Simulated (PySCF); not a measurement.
**triplet AlHCl2 at 4 levels**

We compute a comparison of 4 runs (UB2PLYP/STO-3G, UM06-2X/STO-3G, UPBE0/STO-3G, USVWN5/STO-3G) of triplet AlHCl2. Input form: a Python script.

The calculation is run with PySCF 2.14.0.

4 further runs of the same task are left out: 4 set aside as unsound or not needed.

## (1) Starting point

AlHCl2 has 4 atoms, charge 0, and is taken as a triplet. As SMILES of the parent species, `[H][Al]([Cl])[Cl]`. The shape comes from GFN2-xTB, which is rough for such elements, and wasn't checked as a minimum. That shape belongs to the parent species and isn't relaxed for this state.

Bond lengths: Al1–Cl2 2.022 Å, Al1–Cl3 2.023 Å, Al1–H4 1.522 Å. Angles: Cl2–Al1–Cl3 124.1°, Cl2–Al1–H4 118.0°, Cl3–Al1–H4 117.9°.

## (2) A single-point energy at UB2PLYP/STO-3G (run 1)

The input, calc.py:

```python
from pyscf import gto, dft, mp

system = gto.Mole()
system.atom = [
    ('Al', (-0.047750, -0.080660, -0.000420)),
    ('Cl', (1.971850, -0.182600, 0.014280)),
    ('Cl', (-1.095680, 1.649890, -0.015830)),
    ('H', (-0.828410, -1.386630, 0.001980)),
]
system.basis = 'sto-3g'
system.max_memory = 1860
system.spin = 2
system.verbose = 3
system.build()

mf = dft.UKS(system, xc='0.53*HF + 0.47*B88, 0.73*LYP')
mf.conv_tol = 1e-10
mf.grids.level = 5
mf.kernel()
if not mf.converged:
    mf = mf.newton().run(mf.mo_coeff, mf.mo_occ)

pt = mp.MP2(mf, frozen=15).run()
etot = mf.e_tot + 0.27 * pt.e_corr
print('PT2 part  %.8f' % (0.27 * pt.e_corr))
print('E(%s) = %.9f' % ('B2PLYP', etot))
```

Command:

```sh
$ OMP_NUM_THREADS=1 python calc.py
```

The program printed:

```text
WARN: HOMO 0.0660194078146319 >= LUMO -0.401551845273028

WARN: HOMO -0.00218186093340039 >= LUMO -0.171914105725875

WARN: HOMO 0.0319537269193148 >= LUMO -0.145126285433105

WARN: HOMO 0.0321083201374906 >= LUMO -0.133166423809852

WARN: HOMO 0.0324200806761079 >= LUMO -0.134435822626037

WARN: HOMO 0.033026289394834 >= LUMO -0.1345778570447

WARN: HOMO 0.0336469806318288 >= LUMO -0.134570804552396

WARN: HOMO 0.0338424346786221 >= LUMO -0.134663876830461

WARN: HOMO 0.0338546168255907 >= LUMO -0.134718509648796

WARN: HOMO 0.0338448959691453 >= LUMO -0.134716421814421

WARN: HOMO 0.033832816540022 >= LUMO -0.13471225010865

WARN: HOMO 0.0338683713487635 >= LUMO -0.134734355532046

WARN: HOMO 0.0339006484140965 >= LUMO -0.134737971503668

WARN: HOMO 0.0338936804483074 >= LUMO -0.1347373095596

WARN: HOMO 0.0338920141427713 >= LUMO -0.134737243857822

WARN: HOMO 0.0338918679301011 >= LUMO -0.13473714396736

WARN: HOMO 0.0338926124217381 >= LUMO -0.134737255424148

WARN: HOMO 0.0338925397917646 >= LUMO -0.13473723887173

converged SCF energy = -1149.83491487763  <S^2> = 2.0079635  2S+1 = 3.0053043
E(UMP2) = -1149.88906082368  E_corr = -0.0541459460438149
E(SCS-UMP2) = -1149.88994442151  E_corr = -0.0550295438746097
PT2 part  -0.01461941
E(B2PLYP) = -1149.849534283
```

Run time: 9.9 s. Hardware: 1 thread of Arm Neoverse V1, shared host; peak memory 0.24 GiB.

## (3) The energy at UM06-2X/STO-3G (run 2)

The input, calc.py:

```python
from pyscf import gto, dft

mol = gto.Mole()
mol.atom = 'Al -0.047750 -0.080660 -0.000420; Cl 1.971850 -0.182600 0.014280; Cl -1.095680 1.649890 -0.015830; H -0.828410 -1.386630 0.001980'
mol.spin = 2
mol.verbose = 4
mol.basis = 'sto-3g'
mol.max_memory = 1860
mol.build()

ks = dft.UKS(mol, xc='m06-2x')
ks.conv_tol = 1e-10
ks.grids.level = 5
ks.kernel()
if not ks.converged:
    ks = ks.newton().run(ks.mo_coeff, ks.mo_occ)

e_tot = ks.e_tot
print('E(%s) = %.9f' % ('M06-2X', e_tot))
```

Command:

```sh
$ OMP_NUM_THREADS=1 python calc.py
```

The program printed:

```text
PySCF version 2.14.0

[... 54 lines left out ...]
[... the frontier-level lines of each cycle are left out ...]
[... 17 lines left out ...]
[... 17 lines left out ...]
[... 17 lines left out ...]
[... 17 lines left out ...]
[... 1 line left out ...]
cycle= 13 E= -1150.36498523748  delta_E= -3.62e-09  |g|= 2.22e-06  |ddm|= 0.00109


cycle= 14 E= -1150.36498523754  delta_E= -5.43e-11  |g|= 6.94e-07  |ddm|= 0.000122


Extra cycle  E= -1150.36498523754  delta_E= -1.36e-12  |g|= 4.2e-07  |ddm|= 5.28e-06
converged SCF energy = -1150.36498523754  <S^2> = 2.0041856  2S+1 = 3.0027891
E(M06-2X) = -1150.364985238
```

Run time: 13 s. Hardware: 1 thread of Arm Neoverse V1, shared host; peak memory 0.25 GiB.

## (4) The energy at UPBE0/STO-3G (run 3)

The input, input.xyz:

```xyz
4
AlCl2H
Al    -0.047750    -0.080660    -0.000420
Cl     1.971850    -0.182600     0.014280
Cl    -1.095680     1.649890    -0.015830
H     -0.828410    -1.386630     0.001980
```

The input, job.py:

```python
from pyscf import gto, dft

molecule = gto.M(
    atom='input.xyz',
    spin=2,
    charge=0,
    verbose=3,
    max_memory=1860,
    basis='sto-3g',
)

mf = dft.UKS(molecule, xc='pbe0')
mf.conv_tol = 1e-10
mf.grids.level = 5
mf.kernel()
if not mf.converged:
    mf = mf.newton().run(mf.mo_coeff, mf.mo_occ)

energy = mf.e_tot
print('Final energy', energy)
```

Command:

```sh
$ OMP_NUM_THREADS=1 python job.py
```

The program printed:

```text
WARN: HOMO 0.0258233638218077 >= LUMO -0.389036748642652

WARN: HOMO 0.0187283040955866 >= LUMO -0.171805581815099

WARN: HOMO 0.0603945145275626 >= LUMO -0.179392769386195

WARN: HOMO 0.063952122901746 >= LUMO -0.174324413266165

WARN: HOMO 0.0643381089759087 >= LUMO -0.173807129947661

WARN: HOMO 0.0647758480212965 >= LUMO -0.173727420493365

WARN: HOMO 0.0659872055016391 >= LUMO -0.174132199673787

WARN: HOMO 0.0663835262412373 >= LUMO -0.174267938466787

WARN: HOMO 0.0664576765136368 >= LUMO -0.174286619439219

WARN: HOMO 0.0664458337471109 >= LUMO -0.174277902647127

WARN: HOMO 0.066071771008973 >= LUMO -0.174204950201777

WARN: HOMO 0.0660642469803364 >= LUMO -0.174198598999819

WARN: HOMO 0.0668741341234537 >= LUMO -0.174412409966982

WARN: HOMO 0.0665975144501668 >= LUMO -0.174358493586677

WARN: HOMO 0.0666420416314769 >= LUMO -0.174364001690539

WARN: HOMO 0.0666206473528421 >= LUMO -0.174359202986603

WARN: HOMO 0.0665949987164688 >= LUMO -0.174353247465349

WARN: HOMO 0.0666086049742051 >= LUMO -0.174356569110255

WARN: HOMO 0.0666083849927217 >= LUMO -0.174356524049449

WARN: HOMO 0.0666084564787767 >= LUMO -0.174356549341487

converged SCF energy = -1149.94279898732  <S^2> = 2.0043041  2S+1 = 3.0028681
Final energy -1149.9427989873186
```

Wall time 11 s (1 thread of Arm Neoverse V1, shared host); peak memory 0.24 GiB.

## (5) A single-point energy at USVWN5/STO-3G (run 4)

The input, job.py:

```python
from pyscf import gto, dft

system = gto.Mole()
system.atom = '''
Al    -0.090234    -0.152425    -0.000794
Cl     3.726256    -0.345064     0.026985
Cl    -2.070535     3.117840    -0.029914
H     -1.565468    -2.620351     0.003742
'''
system.basis = 'sto-3g'
system.verbose = 4
system.spin = 2
system.unit = 'bohr'
system.max_memory = 1860
system.build()

mf = dft.UKS(system)
mf.xc = 'svwn'
mf.conv_tol = 1e-10
mf.grids.level = 5
mf.kernel()
if not mf.converged:
    mf = mf.newton().run(mf.mo_coeff, mf.mo_occ)

e_tot = mf.e_tot
print('Final energy', e_tot)
```

Command:

```sh
$ OMP_NUM_THREADS=1 python job.py
```

The program printed:

```text
PySCF version 2.14.0

[... 55 lines left out ...]
[... the frontier-level lines of each cycle are left out ...]
[... 18 lines left out ...]
[... 23 lines left out ...]
[... 23 lines left out ...]
[... 23 lines left out ...]
[... 1 line left out ...]
cycle= 16 E= -1146.21540876017  delta_E= -4.74e-10  |g|= 8.28e-07  |ddm|= 0.000203


cycle= 17 E= -1146.21540876018  delta_E= -3.41e-12  |g|= 8.12e-08  |ddm|= 1.45e-05


Extra cycle  E= -1146.21540876018  delta_E= 2.5e-12  |g|= 3.42e-07  |ddm|= 7.22e-06
converged SCF energy = -1146.21540876018  <S^2> = 2.0010035  2S+1 = 3.0006689
Final energy -1146.2154087601753
```

Run time: 5.1 s. Hardware: 1 thread of Arm Neoverse V1, shared host; peak memory 0.15 GiB.

## (6) The series

```
run           level  frozen core orbitals   energy (Eh)  dipole moment (D)   ⟨S²⟩  wall time
  1  UB2PLYP/STO-3G                    15  -1149.849534               2.52  2.008      9.9 s
  2  UM06-2X/STO-3G                     –  -1150.364985               2.45  2.004       13 s
  3    UPBE0/STO-3G                     –  -1149.942799               2.10  2.004       11 s
  4   USVWN5/STO-3G                     –  -1146.215409               1.56  2.001      5.1 s
```

## (7) Summary of results

```
            quantity           value
 run 4: total energy  -1146.21541 Eh
run 4: dipole moment          1.56 D
         run 4: ⟨S²⟩           2.001
```

What this shows: The dipole moment (its size) runs from 1.56 D (USVWN5/STO-3G) to 2.52 D (UB2PLYP/STO-3G). A double hybrid's value is that of its SCF part. Totals of different functionals can't be ranked against each other. In runs 1, 2, 3, 4 the basis is minimal, so the values are rough. All runs together took 38 s, the longest 13 s.
